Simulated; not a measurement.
**Nudged elastic band run: CHBN**

input.yaml

```yaml
crystal:
  periodic: [false, false, false]
  atoms:
    - { symbol: B, position_ang: [0.816179, 0.206829, 0.261153] }
    - { symbol: C, position_ang: [-0.628503, 0.209575, -0.212887] }
    - { symbol: "N", position_ang: [-1.713953, 0.288729, -0.571396] }
    - { symbol: H, position_ang: [1.526277, -0.705133, 0.52313] }
magnetization:
  spin_polarized: true
  initial_magnetization: 1
basis:
  gaussian: { orbitals: def2-SVP }
hamiltonian:
  xc: hf
neb:
  order_check: false
  images: 5
  f_tol: 0.05
  max_iterations: 60
  final_atoms:
    - { symbol: B, position_ang: [0.75708842, 1.26110523, 0.20821526] }
    - { symbol: C, position_ang: [-0.00538776, -0.12107239, 0.00200157] }
    - { symbol: "N", position_ang: [-1.20308755, -0.03840116, -0.39336792] }
    - { symbol: H, position_ang: [0.45138689, -1.10163168, 0.18315108] }
  initial_path:
    images:
      - { positions_ang: [[0.816179, 0.206829, 0.261153], [-0.628503, 0.209575, -0.212887], [-1.713953, 0.288729, -0.571396], [1.526277, -0.705133, 0.52313]] }
      - { positions_ang: [[0.8772261, 0.33477924, 0.2785392], [-0.51426298, 0.19096886, -0.17875576], [-1.60936291, 0.19155007, -0.53168867], [1.24639979, -0.71729817, 0.43190523]] }
      - { positions_ang: [[0.9382732, 0.46272948, 0.2959254], [-0.40002296, 0.17236272, -0.14462452], [-1.50477281, 0.09437114, -0.49198134], [0.96652257, -0.72946334, 0.34068045]] }
      - { positions_ang: [[0.9993203, 0.59067972, 0.3133116], [-0.28578294, 0.15375658, -0.11049328], [-1.40018272, -0.00280779, -0.452274], [0.68664536, -0.7416285, 0.24945568]] }
      - { positions_ang: [[0.91857634, 0.81415489, 0.27827949], [-0.19231788, 0.06214692, -0.07299499], [-1.33448433, -0.01467225, -0.43263864], [0.60822587, -0.86162956, 0.22735415]] }
      - { positions_ang: [[0.83783238, 1.03763006, 0.24324738], [-0.09885282, -0.02946273, -0.03549671], [-1.26878594, -0.0265367, -0.41300328], [0.52980638, -0.98163062, 0.20525261]] }
      - { positions_ang: [[0.75708842, 1.26110523, 0.20821526], [-0.00538776, -0.12107239, 0.00200157], [-1.20308755, -0.03840116, -0.39336792], [0.45138689, -1.10163168, 0.18315108]] }
```

Command:

```bash
$ dft run input.yaml --threads 1 --pin off --max-ram 2048MiB --backend cpu --events-out ev --progress --plain --runs-dir out
```

Output, in part (warnings, iteration lines):

```
NEB end point (image 0): max|allowed force component| = 4.631e-3 eV/Å (the criterion of neb.relax_end_points is 1.000e-2)
NEB end point (image 6): max|allowed force component| = 4.097e-3 eV/Å (the criterion of neb.relax_end_points is 1.000e-2)
NEB iter   1: max|band force component| = 4.932e0 eV/Å  barrier→ = 3.6395 eV  barrier← = 1.4933 eV  Δτ_max = 0.1275 Å  (1989 SCF iters)
NEB iter   2: max|band force component| = 3.605e0 eV/Å  barrier→ = 3.2713 eV  barrier← = 1.1251 eV  Δτ_max = 0.1086 Å  (414 SCF iters)
NEB iter   3: max|band force component| = 3.628e0 eV/Å  barrier→ = 3.0251 eV  barrier← = 0.8790 eV  Δτ_max = 0.0556 Å  (376 SCF iters)
NEB iter   4: max|band force component| = 2.874e0 eV/Å  barrier→ = 3.0665 eV  barrier← = 0.9203 eV  Δτ_max = 0.0274 Å  (350 SCF iters)
NEB iter   5: max|band force component| = 8.944e-1 eV/Å  barrier→ = 2.9776 eV  barrier← = 0.8314 eV  Δτ_max = 0.0354 Å  (332 SCF iters)
NEB iter   6: max|band force component| = 7.070e-1 eV/Å  barrier→ = 3.0095 eV  barrier← = 0.8633 eV  Δτ_max = 0.0093 Å  (332 SCF iters)
NEB iter   7: max|band force component| = 1.112e0 eV/Å  barrier→ = 3.0112 eV  barrier← = 0.8650 eV  CI = image 4  Δτ_max = 0.0547 Å  (336 SCF iters)
NEB iter   8: max|band force component| = 1.022e0 eV/Å  barrier→ = 3.1533 eV  barrier← = 1.0071 eV  CI = image 4  Δτ_max = 0.1100 Å  (345 SCF iters)
NEB iter   9: max|band force component| = 9.260e-1 eV/Å  barrier→ = 3.4184 eV  barrier← = 1.2723 eV  CI = image 4  Δτ_max = 0.1101 Å  (346 SCF iters)
NEB iter  10: max|band force component| = 4.958e0 eV/Å  barrier→ = 3.1527 eV  barrier← = 1.0065 eV  CI = image 4  Δτ_max = 0.0550 Å  (394 SCF iters)
NEB iter  11: max|band force component| = 4.188e0 eV/Å  barrier→ = 3.6547 eV  barrier← = 1.5085 eV  CI = image 4  Δτ_max = 0.0556 Å  (319 SCF iters)
NEB iter  12: max|band force component| = 1.637e0 eV/Å  barrier→ = 3.8285 eV  barrier← = 1.6823 eV  CI = image 4  Δτ_max = 0.0411 Å  (337 SCF iters)
NEB iter  13: max|band force component| = 1.064e0 eV/Å  barrier→ = 3.7765 eV  barrier← = 1.6303 eV  CI = image 4  Δτ_max = 0.0198 Å  (376 SCF iters)
NEB iter  14: max|band force component| = 8.237e-1 eV/Å  barrier→ = 3.7587 eV  barrier← = 1.6125 eV  CI = image 4  Δτ_max = 0.0129 Å  (363 SCF iters)
NEB iter  15: max|band force component| = 6.337e-1 eV/Å  barrier→ = 3.7567 eV  barrier← = 1.6105 eV  CI = image 4  Δτ_max = 0.0116 Å  (335 SCF iters)
NEB iter  16: max|band force component| = 4.766e-1 eV/Å  barrier→ = 3.7553 eV  barrier← = 1.6091 eV  CI = image 4  Δτ_max = 0.0039 Å  (342 SCF iters)
NEB iter  17: max|band force component| = 4.342e-1 eV/Å  barrier→ = 3.7569 eV  barrier← = 1.6107 eV  CI = image 4  Δτ_max = 0.0139 Å  (302 SCF iters)
NEB iter  18: max|band force component| = 1.912e0 eV/Å  barrier→ = 3.7244 eV  barrier← = 1.5782 eV  CI = image 4  Δτ_max = 0.0070 Å  (330 SCF iters)
NEB iter  19: max|band force component| = 1.354e0 eV/Å  barrier→ = 3.7471 eV  barrier← = 1.6009 eV  CI = image 4  Δτ_max = 0.0140 Å  (288 SCF iters)
NEB iter  20: max|band force component| = 4.588e-1 eV/Å  barrier→ = 3.7524 eV  barrier← = 1.6062 eV  CI = image 4  Δτ_max = 0.0070 Å  (319 SCF iters)
NEB iter  21: max|band force component| = 4.120e-1 eV/Å  barrier→ = 3.7536 eV  barrier← = 1.6074 eV  CI = image 4  Δτ_max = 0.0068 Å  (307 SCF iters)
NEB iter  22: max|band force component| = 4.884e-1 eV/Å  barrier→ = 3.7576 eV  barrier← = 1.6114 eV  CI = image 4  Δτ_max = 0.0034 Å  (376 SCF iters)
NEB iter  23: max|band force component| = 4.277e-1 eV/Å  barrier→ = 3.7561 eV  barrier← = 1.6099 eV  CI = image 4  Δτ_max = 0.0018 Å  (375 SCF iters)
NEB iter  24: max|band force component| = 4.138e-1 eV/Å  barrier→ = 3.7570 eV  barrier← = 1.6108 eV  CI = image 4  Δτ_max = 0.0034 Å  (289 SCF iters)
NEB iter  25: max|band force component| = 1.033e0 eV/Å  barrier→ = 3.7534 eV  barrier← = 1.6072 eV  CI = image 4  Δτ_max = 0.0017 Å  (290 SCF iters)
NEB iter  26: max|band force component| = 7.437e-1 eV/Å  barrier→ = 3.7561 eV  barrier← = 1.6099 eV  CI = image 4  Δτ_max = 0.0034 Å  (301 SCF iters)
NEB iter  27: max|band force component| = 4.106e-1 eV/Å  barrier→ = 3.7559 eV  barrier← = 1.6097 eV  CI = image 4  Δτ_max = 0.0021 Å  (359 SCF iters)
NEB iter  28: max|band force component| = 4.103e-1 eV/Å  barrier→ = 3.7569 eV  barrier← = 1.6107 eV  CI = image 4  Δτ_max = 0.0034 Å  (318 SCF iters)
NEB iter  29: max|band force component| = 1.044e0 eV/Å  barrier→ = 3.7529 eV  barrier← = 1.6067 eV  CI = image 4  Δτ_max = 0.0017 Å  (317 SCF iters)
NEB iter  30: max|band force component| = 6.913e-1 eV/Å  barrier→ = 3.7562 eV  barrier← = 1.6100 eV  CI = image 4  Δτ_max = 0.0032 Å  (274 SCF iters)
NEB iter  31: max|band force component| = 3.965e-1 eV/Å  barrier→ = 3.7553 eV  barrier← = 1.6091 eV  CI = image 4  Δτ_max = 0.0016 Å  (334 SCF iters)
NEB iter  32: max|band force component| = 4.064e-1 eV/Å  barrier→ = 3.7564 eV  barrier← = 1.6102 eV  CI = image 4  Δτ_max = 0.0008 Å  (301 SCF iters)
NEB iter  33: max|band force component| = 3.885e-1 eV/Å  barrier→ = 3.7572 eV  barrier← = 1.6110 eV  CI = image 4  Δτ_max = 0.0016 Å  (288 SCF iters)
NEB iter  34: max|band force component| = 6.300e-1 eV/Å  barrier→ = 3.7564 eV  barrier← = 1.6102 eV  CI = image 4  Δτ_max = 0.0008 Å  (304 SCF iters)
NEB iter  35: max|band force component| = 3.898e-1 eV/Å  barrier→ = 3.7571 eV  barrier← = 1.6109 eV  CI = image 4  Δτ_max = 0.0008 Å  (270 SCF iters)
NEB iter  36: max|band force component| = 3.779e-1 eV/Å  barrier→ = 3.7572 eV  barrier← = 1.6110 eV  CI = image 4  Δτ_max = 0.0004 Å  (327 SCF iters)
NEB iter  37: max|band force component| = 3.626e-1 eV/Å  barrier→ = 3.7573 eV  barrier← = 1.6111 eV  CI = image 4  Δτ_max = 0.0004 Å  (329 SCF iters)
NEB iter  38: max|band force component| = 3.538e-1 eV/Å  barrier→ = 3.7571 eV  barrier← = 1.6109 eV  CI = image 4  Δτ_max = 0.0002 Å  (328 SCF iters)
NEB iter  39: max|band force component| = 2.849e-1 eV/Å  barrier→ = 3.7572 eV  barrier← = 1.6110 eV  CI = image 4  Δτ_max = 0.0002 Å  (250 SCF iters)
NEB iter  40: max|band force component| = 2.716e-1 eV/Å  barrier→ = 3.7572 eV  barrier← = 1.6110 eV  CI = image 4  Δτ_max = 0.0004 Å  (249 SCF iters)
NEB iter  41: max|band force component| = 1.685e-1 eV/Å  barrier→ = 3.7572 eV  barrier← = 1.6111 eV  CI = image 4  Δτ_max = 0.0004 Å  (256 SCF iters)
NEB iter  42: max|band force component| = 3.840e-1 eV/Å  barrier→ = 3.7571 eV  barrier← = 1.6109 eV  CI = image 4  Δτ_max = 0.0002 Å  (325 SCF iters)
NEB iter  43: max|band force component| = 3.804e-1 eV/Å  barrier→ = 3.7571 eV  barrier← = 1.6109 eV  CI = image 4  Δτ_max = 0.0004 Å  (256 SCF iters)
NEB iter  44: max|band force component| = 3.829e-1 eV/Å  barrier→ = 3.7571 eV  barrier← = 1.6109 eV  CI = image 4  Δτ_max = 0.0008 Å  (235 SCF iters)
NEB iter  45: max|band force component| = 3.859e-1 eV/Å  barrier→ = 3.7571 eV  barrier← = 1.6109 eV  CI = image 4  Δτ_max = 0.0004 Å  (271 SCF iters)
NEB iter  46: max|band force component| = 3.687e-1 eV/Å  barrier→ = 3.7572 eV  barrier← = 1.6110 eV  CI = image 4  Δτ_max = 0.0017 Å  (283 SCF iters)
NEB iter  47: max|band force component| = 3.789e-1 eV/Å  barrier→ = 3.7571 eV  barrier← = 1.6109 eV  CI = image 4  Δτ_max = 0.0034 Å  (368 SCF iters)
NEB iter  48: max|band force component| = 7.327e-1 eV/Å  barrier→ = 3.7556 eV  barrier← = 1.6095 eV  CI = image 4  Δτ_max = 0.0017 Å  (314 SCF iters)
NEB iter  49: max|band force component| = 5.167e-1 eV/Å  barrier→ = 3.7566 eV  barrier← = 1.6104 eV  CI = image 4  Δτ_max = 0.0025 Å  (286 SCF iters)
NEB iter  50: max|band force component| = 3.862e-1 eV/Å  barrier→ = 3.7562 eV  barrier← = 1.6100 eV  CI = image 4  Δτ_max = 0.0025 Å  (322 SCF iters)
NEB iter  51: max|band force component| = 3.899e-1 eV/Å  barrier→ = 3.7567 eV  barrier← = 1.6105 eV  CI = image 4  Δτ_max = 0.0013 Å  (315 SCF iters)
NEB iter  52: max|band force component| = 3.760e-1 eV/Å  barrier→ = 3.7570 eV  barrier← = 1.6108 eV  CI = image 4  Δτ_max = 0.0025 Å  (291 SCF iters)
NEB iter  53: max|band force component| = 8.099e-1 eV/Å  barrier→ = 3.7551 eV  barrier← = 1.6089 eV  CI = image 4  Δτ_max = 0.0013 Å  (262 SCF iters)
NEB iter  54: max|band force component| = 5.516e-1 eV/Å  barrier→ = 3.7565 eV  barrier← = 1.6103 eV  CI = image 4  Δτ_max = 0.0023 Å  (278 SCF iters)
NEB iter  55: max|band force component| = 3.898e-1 eV/Å  barrier→ = 3.7559 eV  barrier← = 1.6097 eV  CI = image 4  Δτ_max = 0.0013 Å  (339 SCF iters)
NEB iter  56: max|band force component| = 3.885e-1 eV/Å  barrier→ = 3.7566 eV  barrier← = 1.6104 eV  CI = image 4  Δτ_max = 0.0025 Å  (293 SCF iters)
NEB iter  57: max|band force component| = 9.181e-1 eV/Å  barrier→ = 3.7541 eV  barrier← = 1.6079 eV  CI = image 4  Δτ_max = 0.0013 Å  (282 SCF iters)
NEB iter  58: max|band force component| = 6.479e-1 eV/Å  barrier→ = 3.7561 eV  barrier← = 1.6099 eV  CI = image 4  Δτ_max = 0.0025 Å  (273 SCF iters)
NEB iter  59: max|band force component| = 3.882e-1 eV/Å  barrier→ = 3.7560 eV  barrier← = 1.6098 eV  CI = image 4  Δτ_max = 0.0018 Å  (329 SCF iters)
NEB iter  60: max|band force component| = 3.935e-1 eV/Å  barrier→ = 3.7567 eV  barrier← = 1.6105 eV  CI = image 4  Δτ_max = 0.0009 Å  (296 SCF iters)
Error: NEB band did not converge after 60 iterations: max|band force component| = 3.94e-1 eV/Å (threshold 5.0e-2); raise `neb.max_iterations` in a new run, which can start from the last band evaluated (`neb.initial_path`, with `crystal.atoms` and `neb.final_atoms` set to its first and last images), …
```

It did not converge within its limit. The band didn't meet its force threshold, so its energies are provisional: the largest band force was still 0.39 eV/Å, and over the last iterations the top stayed at 3.76 eV.

Final band (atoms are numbered from 1 in the order of the input):

```csv
image,path coordinate (Å),energy (eV),B1–H4 (Å),C2–H4 (Å)
0,0.00,0.00,1.19,2.45
1,0.34,0.15,1.18,2.28
2,0.69,0.60,1.18,2.05
3,1.03,1.67,1.23,1.71
4,1.37,3.76,1.41,1.33
5,1.86,2.53,1.95,1.12
6,2.34,2.15,2.38,1.10
```

Time of the run: 79 s on 1 thread of Intel(R) Xeon(R) 6975P-C (Granite Rapids), on a shared host, peak memory 0.11 GiB.
